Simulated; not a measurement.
Input file:

```yaml
crystal:
  periodic: [false, false, false]
  atoms:
    - {symbol: B, position_ang: [0.000000, -0.414955, 1.853398]}
    - {symbol: Ge, position_ang: [0.000000, 0.123435, 0.000170]}
    - {symbol: N, position_ang: [0.000000, -0.322903, -1.643461]}
    - {symbol: H, position_ang: [0.000000, 0.042257, 2.946652]}
basis:
  gaussian: {orbitals: 6-31G}
magnetization: {spin_polarized: false, initial_magnetization: 3}
hamiltonian: {xc: {name: PBE0}}
correlation: {method: mp4, electrons: valence, diis_vectors: 12}
```

```sh
$ dft run in.yaml --threads 1 --pin off --events-out ev --progress --plain --max-ram 2393MiB
```

Task: One thing in this input was set wrong on purpose, beside settings that are merely unusual. What is the gravest fault, and what does the program do?

Result: A method name that the input doesn't accept. How the run ends: refused.
```
Error: YAML parse error: error: line 12 column 23: unknown variant `mp4`, expected one of mp2, rpa, ccsd, ccsd_t, bccd, bccd_t, ccsdt, ccsdt_q, ccsdt_q_b, ccsdtq, fci, sc_nevpt2, fic_nevpt4_sd, fic_mrcisd_q, fic_mrcisd_q_relaxed
  --> <input>:12:23
   |
10 | magnetization: {spin_polarized: false, initial_magnetization: 3}
11 | hamiltonian: {xc: {name: PBE0}}
12 | correlation: {method: mp4, electrons: valence, diis_vectors: 12}
   |                       ^ unknown variant `mp4`, expected one of mp2, rpa, ccsd, ccsd_t, bccd, bccd_t, ccsdt, ccsdt_q, ccsdt_q_b, ccsdtq, fci, sc_nevpt2, fic_nevpt4_sd, fic_mrcisd_q, fic_mrcisd_q_relaxed
```

Timing: the CCSD(T)/6-31G run behind this (4 atoms in its input) lasted 0.03 s of wall time on one thread of Arm Neoverse V2. The host was shared, and the program was a development build.
